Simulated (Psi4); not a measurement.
# B3LYP/aug-cc-pVDZ run of CH5BF− (SMILES [BH3-]CF), part 2 of 2

Psi4 1.11. The steps go on from the part before.

## 3. Doublet neutral CH5BF: the energy at UB3LYP/aug-cc-pVDZ

The input, ch5bf.in:

```
memory 1.6 GB

molecule {
  0 2
  B
  C 1 R2
  F 2 R3 1 A3
  H 1 R4 2 A4 3 D4
  H 1 R5 4 A5 2 D5
  H 1 R6 4 A6 5 D6
  H 2 R7 3 A7 1 D7
  H 2 R8 7 A8 3 D8

  R2 = 1.646977
  R3 = 1.415715
  A3 = 115.92302
  R4 = 1.217068
  A4 = 110.67647
  D4 = 61.55857
  R5 = 1.217169
  A5 = 110.42337
  D5 = 122.86533
  R6 = 1.226182
  A6 = 109.55423
  D6 = 120.81131
  R7 = 1.100473
  A7 = 103.93113
  D7 = -123.88941
  R8 = 1.100691
  A8 = 107.25196
  D8 = 109.66241
  units angstrom
  symmetry c1
}

set {
  reference            uks
  puream               true
  e_convergence        1e-09
  d_convergence        1e-08
  scf_type             pk
  dft_radial_points    99
  dft_spherical_points 590
  maxiter              200
}

energy("b3lyp/aug-cc-pVDZ")
print_variables()
```

Launch:

```console
$ psi4 -i ch5bf.in -o ch5bf.out -n 1
```

ch5bf.out:

```text
Psi4 1.11 release

   => Loading Basis Set <=

    Name: AUG-CC-PVDZ
    Role: ORBITAL
    Keyword: BASIS

         ---------------------------------------------------------
                                   SCF
                              UKS Reference
                        1 Threads,   1525 MiB Core
         ---------------------------------------------------------

  ==> Geometry <==

    Molecular point group: c1
    Full point group: C1

    Geometry (in Angstrom), charge = 0, multiplicity = 2:

       Center              X                  Y                   Z               Mass
    ------------   -----------------  -----------------  -----------------  -----------------
         B           -0.000024167944     0.490901520722    -1.398115419271    11.009305360000
         C           -0.000024167944     0.490901520722     0.248861580729    12.000000000000
         F           -0.000024167944    -0.782367365284     0.867760041830    18.998403162730
         H           -1.001266637250    -0.051404278447    -1.827850749992     1.007825032230
         H            0.997876780136    -0.058206280429    -1.827271212774     1.007825032230
         H            0.003441542004     1.670581544334    -1.732578164386     1.007825032230
         H            0.886624941111     0.989547552157     0.668678584285     1.007825032230
         H           -0.885669268652     0.990202838560     0.670586167491     1.007825032230

  Running in c1 symmetry.

  Rotational constants: A =      1.18469  B =      0.27119  C =      0.24361 [cm^-1]
  Rotational constants: A =  35516.16126  B =   8130.00436  C =   7303.34773 [MHz]
  Nuclear repulsion =   69.147870721582024

  Charge       = 0
  Multiplicity = 2
  Electrons    = 25
  Nalpha       = 13
  Nbeta        = 12

  ==> Algorithm <==

  SCF Algorithm Type is PK.
  DIIS enabled.
  MOM disabled.
  Fractional occupation disabled.
  Guess Type is SAD.
  Energy threshold   = 1.00e-09
  Density threshold  = 1.00e-08
  Integral threshold = 1.00e-12

  ==> Primary Basis <==

  Basis Set: AUG-CC-PVDZ
    Blend: AUG-CC-PVDZ
    Number of shells: 52
    Number of basis functions: 114
    Number of Cartesian functions: 120
    Spherical Harmonics?: true
    Max angular momentum: 2

  ==> DFT Potential <==

   => LibXC <=

    Version 7.1.2

   => Composite Functional: B3LYP <=

    B3LYP Hyb-GGA Exchange-Correlation Functional

    Deriv               =              1
    GGA                 =           TRUE
    Meta                =          FALSE

    Exchange Hybrid     =           TRUE
    MP2 Hybrid          =          FALSE

   => Exchange Functionals <=

    0.0800   Slater exchange
    0.7200         Becke 88

   => Exact (HF) Exchange <=

    0.2000               HF

   => Correlation Functionals <=

    0.1900   Vosko, Wilk & Nusair (VWN5_RPA)
    0.8100   Lee, Yang & Parr

   => LibXC Density Thresholds  <==

    XC_HYB_GGA_XC_B3LYP:  1.00E-15

   => Molecular Quadrature <=

    Radial Scheme          =       TREUTLER
    Pruning Scheme         =           NONE
    Nuclear Scheme         =       TREUTLER

    Blocking Scheme        =         OCTREE
    BS radius alpha        =              1
    Pruning alpha          =              1
    Radial Points          =             99
    Spherical Points       =            590
    Total Points           =         448006
    Total Blocks           =           3169
    Max Points             =            256
    Max Functions          =            114
    Weights Tolerance      =       1.00E-15

  ==> Integral Setup <==

  Using in-core PK algorithm.
   Calculation information:
      Number of atoms:                   8
      Number of AO shells:              52
      Number of primitives:            110
      Number of atomic orbitals:       120
      Number of basis functions:       114

      Integral cutoff                 1.00e-12
      Number of threads:                 1

  Performing in-core PK
  Using 42974580 doubles for integral storage.
  We computed 949439 shell quartets total.
  Whereas there are 950131 unique shell quartets.

  ==> DiskJK: Disk-Based J/K Matrices <==

    J tasked:                  Yes
    K tasked:                  Yes
    wK tasked:                  No
    Memory [MiB]:             1029
    Schwarz Cutoff:          1E-12

  Cached 7.7% of DFT collocation blocks in 0.111 [GiB].

  Minimum eigenvalue in the overlap matrix is 5.4718622285E-05.
  Reciprocal condition number of the overlap matrix is 5.0118238694E-06.
    Using symmetric orthogonalization.

  ==> Pre-Iterations <==

  SCF Guess: Superposition of Atomic Densities via on-the-fly atomic UHF (no occupation information).

   -------------------------
    Irrep   Nso     Nmo
   -------------------------
     A        114     114
   -------------------------
    Total     114     114
   -------------------------

  ==> Iterations <==

                        Total Energy        Delta E     RMS |[F,P]|

   @UKS iter SAD:  -165.05715675564937   -1.65057e+02   0.00000e+00
   @UKS iter   1:  -165.29476852518590   -2.37612e-01   6.61928e-03 DIIS/ADIIS
   @UKS iter   2:  -164.99738051978687    2.97388e-01   9.61775e-03 DIIS/ADIIS
   @UKS iter   3:  -165.66698363683275   -6.69603e-01   1.27130e-03 DIIS/ADIIS
   @UKS iter   4:  -165.67411136654573   -7.12773e-03   1.11091e-03 DIIS/ADIIS
   @UKS iter   5:  -165.67997061616239   -5.85925e-03   2.13249e-04 DIIS/ADIIS
   @UKS iter   6:  -165.68032412517334   -3.53509e-04   1.52434e-04 DIIS/ADIIS
   @UKS iter   7:  -165.68050061971729   -1.76495e-04   4.85379e-05 DIIS
   @UKS iter   8:  -165.68052109170517   -2.04720e-05   1.70299e-05 DIIS
   @UKS iter   9:  -165.68052384072621   -2.74902e-06   2.34941e-06 DIIS
   @UKS iter  10:  -165.68052408388399   -2.43158e-07   1.23622e-06 DIIS
   @UKS iter  11:  -165.68052436906362   -2.85180e-07   1.33660e-06 DIIS
   @UKS iter  12:  -165.68052408456435    2.84499e-07   1.09958e-06 DIIS
   @UKS iter  13:  -165.68052370993138    3.74633e-07   4.59882e-07 DIIS
   @UKS iter  14:  -165.68052368754405    2.23873e-08   1.16417e-07 DIIS
   @UKS iter  15:  -165.68052368694620    5.97851e-10   4.43096e-08 DIIS
   @UKS iter  16:  -165.68052368699819   -5.19833e-11   2.89576e-08 DIIS
   @UKS iter  17:  -165.68052368702996   -3.17755e-11   2.34707e-08 DIIS
   @UKS iter  18:  -165.68052368705713   -2.71712e-11   1.91029e-08 DIIS
   @UKS iter  19:  -165.68052368709672   -3.95914e-11   1.21397e-08 DIIS
   @UKS iter  20:  -165.68052368711324   -1.65130e-11   4.27374e-09 DIIS
  Energy and wave function converged.

  ==> Post-Iterations <==

   Electrons on quadrature grid:
      Nalpha   =   13.0000001141 ; deviation = 1.141e-07
      Nbeta    =   12.0000000844 ; deviation = 8.439e-08
      Ntotal   =   25.0000001985 ; deviation = 1.985e-07

   @Spin Contamination Metric:   5.880557980E-03
   @S^2 Expected:                7.500000000E-01
   @S^2 Observed:                7.558805580E-01
   @S   Expected:                5.000000000E-01
   @S   Observed:                5.000000000E-01

    Orbital Energies [Eh]
    ---------------------

    Alpha Occupied:

       1A    -24.699733     2A    -10.259880     3A     -6.748401
       4A     -1.195797     5A     -0.711116     6A     -0.564781
       7A     -0.500609     8A     -0.493729     9A     -0.438119
      10A     -0.405309    11A     -0.356143    12A     -0.345606
      13A     -0.312139

    Alpha Virtual:

      14A     -0.008299    15A      0.009981    16A      0.014500
      17A      0.022001    18A      0.042050    19A      0.046914
      20A      0.046977    21A      0.059971    22A      0.063009
      23A      0.093630    24A      0.104086    25A      0.115348
      26A      0.117865    27A      0.128465    28A      0.136402
      29A      0.141578    30A      0.149148    31A      0.168257
      32A      0.190928    33A      0.217119    34A      0.219254
      35A      0.225799    36A      0.234150    37A      0.261584
      38A      0.287850    39A      0.303209    40A      0.313853
      41A      0.333312    42A      0.340976    43A      0.348617
      44A      0.362472    45A      0.371293    46A      0.373844
      47A      0.396114    48A      0.414514    49A      0.419138
      50A      0.435257    51A      0.456314    52A      0.468501
      53A      0.489596    54A      0.505743    55A      0.527932
      56A      0.543028    57A      0.568788    58A      0.587192
      59A      0.587360    60A      0.599832    61A      0.612900
      62A      0.632430    63A      0.677175    64A      0.690446
      65A      0.707451    66A      0.794225    67A      0.830394
      68A      0.865987    69A      0.918042    70A      0.980758
      71A      1.001914    72A      1.018941    73A      1.071618
      74A      1.083328    75A      1.152698    76A      1.175088
      77A      1.260746    78A      1.285939    79A      1.296568
      80A      1.384639    81A      1.447289    82A      1.453340
      83A      1.478377    84A      1.518301    85A      1.536185
      86A      1.566484    87A      1.605955    88A      1.631744
      89A      1.676264    90A      1.737108    91A      1.758948
      92A      1.793104    93A      1.829411    94A      1.836002
      95A      1.887406    96A      1.940967    97A      1.977451
      98A      2.038687    99A      2.165607   100A      2.191673
     101A      2.194419   102A      2.211949   103A      2.225045
     104A      2.279231   105A      2.381547   106A      2.437038
     107A      2.528951   108A      2.616541   109A      3.168171
     110A      4.549191   111A      4.552973   112A      4.627152
     113A      4.646223   114A      4.665463

    Beta Occupied:

       1A    -24.698186     2A    -10.259238     3A     -6.746113
       4A     -1.192231     5A     -0.702393     6A     -0.531751
       7A     -0.489643     8A     -0.484431     9A     -0.427135
      10A     -0.354899    11A     -0.330489    12A     -0.308773

    Beta Virtual:

      13A     -0.263111    14A     -0.007502    15A      0.010977
      16A      0.015786    17A      0.022616    18A      0.043642
      19A      0.047202    20A      0.048710    21A      0.061073
      22A      0.066989    23A      0.094880    24A      0.106229
      25A      0.116841    26A      0.118135    27A      0.133750
      28A      0.140685    29A      0.143780    30A      0.162753
      31A      0.175075    32A      0.192361    33A      0.220179
      34A      0.221426    35A      0.235136    36A      0.238076
      37A      0.267016    38A      0.292794    39A      0.306745
      40A      0.316403    41A      0.334613    42A      0.347053
      43A      0.350471    44A      0.365609    45A      0.377267
      46A      0.378730    47A      0.401693    48A      0.421496
      49A      0.421676    50A      0.439518    51A      0.458990
      52A      0.473675    53A      0.498886    54A      0.509681
      55A      0.529842    56A      0.550863    57A      0.572539
      58A      0.589902    59A      0.590402    60A      0.601708
      61A      0.617853    62A      0.637145    63A      0.682489
      64A      0.709220    65A      0.715750    66A      0.798039
      67A      0.837150    68A      0.875425    69A      0.922656
      70A      0.998960    71A      1.005001    72A      1.034197
      73A      1.082137    74A      1.096779    75A      1.162090
      76A      1.176281    77A      1.264766    78A      1.293424
      79A      1.305349    80A      1.393814    81A      1.453945
      82A      1.480848    83A      1.482504    84A      1.529780
      85A      1.563130    86A      1.582425    87A      1.611497
      88A      1.641423    89A      1.679602    90A      1.758011
      91A      1.764291    92A      1.807047    93A      1.841106
      94A      1.848611    95A      1.907076    96A      1.953283
      97A      1.996188    98A      2.049732    99A      2.185974
     100A      2.201697   101A      2.223210   102A      2.225021
     103A      2.239945   104A      2.313405   105A      2.386721
     106A      2.452889   107A      2.538448   108A      2.628796
     109A      3.170031   110A      4.553202   111A      4.557039
     112A      4.631108   113A      4.647281   114A      4.666953

    Final Occupation by Irrep:
              A
    DOCC [    12 ]
    SOCC [     1 ]
    NA   [    13 ]
    NB   [    12 ]

  @UKS Final Energy:  -165.68052368711324

   => Energetics <=

    Nuclear Repulsion Energy =             69.1478707215820236
    One-Electron Energy =                -363.4834017055428603
    Two-Electron Energy =                 146.2141521037624727
    DFT Exchange-Correlation Energy =     -17.5591448069148726
    Empirical Dispersion Energy =           0.0000000000000000
    VV10 Nonlocal Energy =                  0.0000000000000000
    Total Energy =                       -165.6805236871132365

  UHF NO Occupations:
  HONO-2 :   11  A 1.9995097
  HONO-1 :   12  A 1.9977518
  HONO-0 :   13  A 1.0000000
  LUNO+0 :   14  A 0.0022482
  LUNO+1 :   15  A 0.0004903
  LUNO+2 :   16  A 0.0000884
  LUNO+3 :   17  A 0.0000618

Computation Completed

Properties will be evaluated at   0.000000,   0.000000,   0.000000 [a0]

Properties computed using the SCF density matrix

 Multipole Moments:

 ------------------------------------------------------------------------------------
     Multipole            Electronic (a.u.)      Nuclear  (a.u.)        Total (a.u.)
 ------------------------------------------------------------------------------------

 L = 1.  Multiply by 2.5417464519 to convert [e a0] to [Debye]
 Dipole X            :         -0.0054552            0.0009902           -0.0044650
 Dipole Y            :         -3.2217787            3.5892170            0.3674383
 Dipole Z            :          3.1194110           -3.2805695           -0.1611585
 Magnitude           :                                                    0.4012516

 ------------------------------------------------------------------------------------

	total time  =         46 seconds =       0.77 minutes

  Variable Map:
  ----------------------------------------------------------------------------
  "CURRENT ENERGY"              =>    -165.680523687113
  "CURRENT REFERENCE ENERGY"    =>    -165.680523687113
  "DD SOLVATION ENERGY"         =>       0.000000000000
  "DFT FUNCTIONAL TOTAL ENERGY" =>    -165.680523687113
  "DFT TOTAL ENERGY"            =>    -165.680523687113
  "DFT VV10 ENERGY"             =>       0.000000000000
  "DFT XC ENERGY"               =>     -17.559144806915
  "GRID ELECTRONS ALPHA"        =>      13.000000114068
  "GRID ELECTRONS BETA"         =>      12.000000084391
  "GRID ELECTRONS TOTAL"        =>      25.000000198460
  "NUCLEAR REPULSION ENERGY"    =>      69.147870721582
  "ONE-ELECTRON ENERGY"         =>    -363.483401705543
  "PCM POLARIZATION ENERGY"     =>       0.000000000000
  "PE ENERGY"                   =>       0.000000000000
  "SCF ITERATION ENERGY"        =>    -165.680523687113
  "SCF ITERATIONS"              =>      20.000000000000
  "SCF TOTAL ENERGY"            =>    -165.680523687113
  "TWO-ELECTRON ENERGY"         =>     146.214152103762
  "XC GRID RADIAL POINTS"       =>      99.000000000000
  "XC GRID SPHERICAL POINTS"    =>     590.000000000000
  "XC GRID TOTAL POINTS"        =>  448006.000000000000

  Array Variable Map:
  ----------------------------------------------------------------------------
  "CURRENT DIPOLE"              =>      -0.004464977318 ... -0.161158485141 1 by 3
  "SCF DIPOLE"                  =>      -0.004464977318 ... -0.161158485141 1 by 3
  "SCF TOTAL ENERGIES"          =>    -165.057156755649 ... -165.680523687113 1 by 21

    Psi4 run time: 0:00:45.72
```

Run time: 47 s. Hardware: 1 thread of Intel Xeon 6975P-C (Granite Rapids), shared host; peak memory 0.69 GiB.

## 4. Outcome

What follows sums up all 2 parts.

At B3LYP/aug-cc-pVDZ:

| quantity | value |
| --- | --- |
| singlet CH5BF−: total energy | -165.84969 Eh |
| singlet CH5BF−: HOMO energy | -2.05 eV |
| singlet CH5BF−: LUMO energy | 3.21 eV |
| singlet CH5BF−: HOMO–LUMO gap (to an unbound level, set by the basis) | 5.27 eV |
| singlet CH5BF−: largest force on an atom | 1.331 eV/Å |
| doublet neutral CH5BF: total energy | -165.68052 Eh |
| doublet neutral CH5BF: dipole moment | 1.02 D |
| doublet neutral CH5BF: HOMO energy (highest over α and β) | -8.40 eV |
| doublet neutral CH5BF: LUMO energy (lowest over α and β) | -7.16 eV |
| doublet neutral CH5BF: ⟨S²⟩ | 0.756 |
| vertical detachment energy (to the doublet neutral) | 4.603 eV |

In words: The vertical ionisation energy comes to 4.60 eV (444 kJ/mol). The largest force (singlet CH5BF−) is 1.33 eV/Å: the shape isn't a stationary point for this species at this level. −ε(HOMO) before ionisation, 2.05 eV, is 2.55 eV below this ionisation energy.
